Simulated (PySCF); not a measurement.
# CFCl3: NMR shifts in solvents, part 2 of 2

PySCF 2.14.0. Atoms count from 0.

### 12 NMR shieldings: PBE0/pcSseg-1 in dichloromethane

Job settings and geometry (Å):

```
{"job": {"kind": "nmr", "xc": "PBE0", "basis": "pcSseg-1", "solvent": "dichloromethane", "pop": false}, "charge": 0, "multiplicity": 1}
F     -0.996093     0.975129    -0.124366
C     -0.052047     0.051004    -0.006528
Cl     0.609105     0.126908     1.629643
Cl    -0.773841    -1.534103    -0.303362
Cl     1.212866     0.381071    -1.195388
```

Level: GIAO PBE0/pcSseg-1 NMR shielding, non-relativistic, IEF-PCM dichloromethane.

What it wrote:

```text
coarse grid: 7048 points
cycle   1  E = -1517.6928359281  dE =  7.981e-01  |g| = 7.841e-01  |ddm| = 2.195e+00
cycle   2  E = -1517.4013692459  dE =  2.915e-01  |g| = 1.484e+00  |ddm| = 1.402e+00
cycle   3  E = -1517.8316825408  dE = -4.303e-01  |g| = 4.845e-02  |ddm| = 8.930e-01
cycle   4  E = -1517.8319756732  dE = -2.931e-04  |g| = 2.314e-02  |ddm| = 3.990e-02
cycle   5  E = -1517.8320796880  dE = -1.040e-04  |g| = 5.738e-03  |ddm| = 2.076e-02
cycle   6  E = -1517.8320848796  dE = -5.192e-06  |g| = 1.158e-03  |ddm| = 4.806e-03
final grid: 58056 points
cycle   7  E = -1517.8647751718  dE = -2.761e-05  |g| = 4.788e-03  |ddm| = 1.346e-02
cycle   8  E = -1517.8647723831  dE =  2.789e-06  |g| = 5.321e-03  |ddm| = 5.891e-03
cycle   9  E = -1517.8647779372  dE = -5.554e-06  |g| = 1.442e-03  |ddm| = 4.188e-03
cycle  10  E = -1517.8647783236  dE = -3.864e-07  |g| = 6.179e-05  |ddm| = 1.047e-03
cycle  11  E = -1517.8647783242  dE = -6.141e-10  |g| = 3.508e-05  |ddm| = 9.269e-05
cycle  12  E = -1517.8647783244  dE = -2.008e-10  |g| = 8.263e-06  |ddm| = 2.649e-05
converged SCF energy = -1517.8647783244

GIAO shielding tensors (ppm)
atom      isotropic    diamagn.    paramagn.     s11        s22        s33       span
  0 F      180.084     471.732    -291.647    163.569    163.686    212.998     49.429
  1 C       41.594     236.944    -195.350     39.785     39.849     45.148      5.364
  2 Cl     395.354    1143.982    -748.628     95.685    135.287    955.090    859.405
  3 Cl     394.867    1143.981    -749.114     94.652    134.609    955.340    860.688
  4 Cl     394.746    1143.980    -749.234     94.436    134.365    955.436    861.000
```

Wall time 4.4 s (1 thread, shared host).

Key values: σ C1 41.6, F0 180.1, Cl2 395 ppm (means over like atoms).

### 13 Shielding tensors: WP04/pcSseg-1 in chloroform

Job settings and geometry (Å):

```
{"job": {"kind": "nmr", "xc": "WP04", "basis": "pcSseg-1", "solvent": "chloroform", "pop": false}, "charge": 0, "multiplicity": 1}
F     -0.996093     0.975129    -0.124366
C     -0.052047     0.051004    -0.006528
Cl     0.609105     0.126908     1.629643
Cl    -0.773841    -1.534103    -0.303362
Cl     1.212866     0.381071    -1.195388
```

Level: GIAO WP04/pcSseg-1 NMR shielding, non-relativistic, IEF-PCM chloroform.

What it wrote:

```text
coarse grid: 7048 points
cycle   1  E = -1533.2947755298  dE =  7.486e-01  |g| = 1.016e+00  |ddm| = 2.246e+00
cycle   2  E = -1532.7942150459  dE =  5.006e-01  |g| = 1.956e+00  |ddm| = 1.685e+00
cycle   3  E = -1533.4712096904  dE = -6.770e-01  |g| = 1.560e-01  |ddm| = 1.145e+00
cycle   4  E = -1533.4750380808  dE = -3.828e-03  |g| = 6.422e-02  |ddm| = 1.829e-01
cycle   5  E = -1533.4758929931  dE = -8.549e-04  |g| = 2.955e-02  |ddm| = 6.728e-02
cycle   6  E = -1533.4760331873  dE = -1.402e-04  |g| = 2.080e-03  |ddm| = 2.031e-02
cycle   7  E = -1533.4760341431  dE = -9.559e-07  |g| = 3.980e-04  |ddm| = 1.891e-03
final grid: 58056 points
cycle   8  E = -1533.5093420842  dE = -1.886e-05  |g| = 4.299e-03  |ddm| = 1.190e-02
cycle   9  E = -1533.5093357959  dE =  6.288e-06  |g| = 7.187e-03  |ddm| = 5.796e-03
cycle  10  E = -1533.5093448885  dE = -9.093e-06  |g| = 6.041e-04  |ddm| = 4.097e-03
cycle  11  E = -1533.5093449440  dE = -5.547e-08  |g| = 3.366e-04  |ddm| = 7.321e-04
cycle  12  E = -1533.5093449681  dE = -2.417e-08  |g| = 4.880e-05  |ddm| = 2.750e-04
cycle  13  E = -1533.5093449686  dE = -4.509e-10  |g| = 5.609e-06  |ddm| = 4.417e-05
converged SCF energy = -1533.5093449686

GIAO shielding tensors (ppm)
atom      isotropic    diamagn.    paramagn.     s11        s22        s33       span
  0 F      179.962     474.844    -294.882    156.463    156.581    226.842     70.379
  1 C       18.134     239.226    -221.093     17.123     18.606     18.673      1.550
  2 Cl     335.805    1148.107    -812.303      4.003     42.900    960.512    956.509
  3 Cl     335.175    1148.106    -812.931      2.749     41.997    960.778    958.030
  4 Cl     335.015    1148.105    -813.090      2.519     41.639    960.887    958.368
```

It took 4.8 s on 1 thread, shared host.

Key values: σ C1 18.1, F0 180.0, Cl2 335 ppm (means over like atoms).

### 14 NMR shieldings: wB97X-D/pcSseg-1 in chloroform

Job settings and geometry (Å):

```
{"job": {"kind": "nmr", "xc": "wB97X-D", "basis": "pcSseg-1", "solvent": "chloroform", "pop": false}, "charge": 0, "multiplicity": 1}
F     -0.996093     0.975129    -0.124366
C     -0.052047     0.051004    -0.006528
Cl     0.609105     0.126908     1.629643
Cl    -0.773841    -1.534103    -0.303362
Cl     1.212866     0.381071    -1.195388
```

With the program's defaults for keys left out, this is: GIAO wB97X-D/pcSseg-1 NMR shielding, non-relativistic, IEF-PCM chloroform.

What it wrote:

```text
coarse grid: 7048 points
cycle   1  E = -1518.1469911642  dE =  8.801e-01  |g| = 9.313e-01  |ddm| = 2.121e+00
cycle   2  E = -1518.0190247897  dE =  1.280e-01  |g| = 1.334e+00  |ddm| = 1.419e+00
cycle   3  E = -1518.3579212649  dE = -3.389e-01  |g| = 4.343e-02  |ddm| = 7.616e-01
cycle   4  E = -1518.3584079387  dE = -4.867e-04  |g| = 1.828e-02  |ddm| = 6.684e-02
cycle   5  E = -1518.3584618609  dE = -5.392e-05  |g| = 6.866e-03  |ddm| = 1.820e-02
cycle   6  E = -1518.3584731729  dE = -1.131e-05  |g| = 8.431e-04  |ddm| = 1.001e-02
cycle   7  E = -1518.3584737975  dE = -6.246e-07  |g| = 2.190e-04  |ddm| = 3.238e-03
final grid: 58056 points
cycle   8  E = -1518.4036461231  dE = -1.386e-04  |g| = 7.518e-03  |ddm| = 3.163e-02
cycle   9  E = -1518.4036464888  dE = -3.657e-07  |g| = 7.667e-03  |ddm| = 1.109e-02
cycle  10  E = -1518.4036570849  dE = -1.060e-05  |g| = 9.058e-04  |ddm| = 4.870e-03
cycle  11  E = -1518.4036572634  dE = -1.784e-07  |g| = 2.586e-04  |ddm| = 9.320e-04
cycle  12  E = -1518.4036572761  dE = -1.273e-08  |g| = 6.034e-05  |ddm| = 2.442e-04
cycle  13  E = -1518.4036572772  dE = -1.070e-09  |g| = 3.692e-05  |ddm| = 9.981e-05
cycle  14  E = -1518.4036572775  dE = -3.390e-10  |g| = 4.451e-06  |ddm| = 4.760e-05
converged SCF energy = -1518.4036572775

GIAO shielding tensors (ppm)
atom      isotropic    diamagn.    paramagn.     s11        s22        s33       span
  0 F      189.467     472.088    -282.620    173.688    173.767    220.948     47.261
  1 C       43.095     237.056    -193.961     40.445     40.498     48.342      7.897
  2 Cl     393.924    1144.270    -750.346     91.247    124.991    965.533    874.286
  3 Cl     393.456    1144.269    -750.813     90.176    124.415    965.777    875.601
  4 Cl     393.342    1144.267    -750.925     90.050    124.114    965.863    875.813
```

It took 6.2 s on 1 thread, shared host.

Key values: σ C1 43.1, F0 189.5, Cl2 394 ppm (means over like atoms).

### 15 Side by side: NMR shifts

Isotropic shieldings (ppm), means over like atoms, with basis size and wall time:

| run | C1 | F0 | Cl2 | functions | time |
| --- | --- | --- | --- | --- | --- |
| PBE0/pcSseg-1 in chloroform | 41.6 | 179.6 | 395 | 106 | 5 s |
| PBE0/pcSseg-1 in dimethylsulfoxide | 41.6 | 180.6 | 395 | 106 | 4.5 s |
| PBE0/pcSseg-1 in water | 41.6 | 180.6 | 395 | 106 | 4.3 s |
| PBE0/pcSseg-1 in acetonitrile | 41.6 | 180.5 | 395 | 106 | 4.4 s |
| PBE0/pcSseg-1 in benzene | 41.5 | 178.7 | 395 | 106 | 4.5 s |
| PBE0/pcSseg-1 in methanol | 41.6 | 180.5 | 395 | 106 | 4.2 s |
| PBE0/pcSseg-1 in cyclohexane | 41.5 | 178.6 | 395 | 106 | 4.5 s |
| PBE0/pcSseg-1 in tetrahydrofuran | 41.6 | 180.0 | 395 | 106 | 4.7 s |
| PBE0/pcSseg-1 in acetone | 41.6 | 180.4 | 395 | 106 | 4.4 s |
| PBE0/pcSseg-1 in dichloromethane | 41.6 | 180.1 | 395 | 106 | 4.4 s |
| WP04/pcSseg-1 in chloroform | 18.1 | 180.0 | 335 | 106 | 4.8 s |
| wB97X-D/pcSseg-1 in chloroform | 43.1 | 189.5 | 394 | 106 | 6.2 s |

### 16 What came out

The summary covers parts 1 to 2.

| quantity | value |
| --- | --- |
| point group | C3v |
| rotational constants (main isotopes) | 2.46, 2.46, 1.72 GHz |
| 13C shifts against TMS (PBE0/pcSseg-1, chloroform) | 143.6 ppm |
| shieldings of F, Cl (PBE0/pcSseg-1, chloroform, a mean where the table joins atoms) | F0 179.6, Cl2 394.8 ppm |
| range of the shielding of F0 (PBE0/pcSseg-1 runs) | 178.6 to 180.6 ppm |

Relaxing lowered the energy by 0.030 eV in 6 steps; the close pair that moved most is F0–C1, from 1.360 to 1.326 Å. C1 stands next to heavy halogen, whose spin-orbit shielding this run leaves out, so the computed shift lies too far downfield, most of all for carbon beside Br or I. At PBE0/pcSseg-1: The largest span, 860 ppm, is at Cl2, Cl3, Cl4, where the paramagnetic term is -749 ppm. At one level, PBE0/pcSseg-1: In ppm, F0 moves most: its shielding spreads over 2.0 ppm, from 178.6 (PBE0/pcSseg-1 in cyclohexane) to 180.6 (PBE0/pcSseg-1 in water).
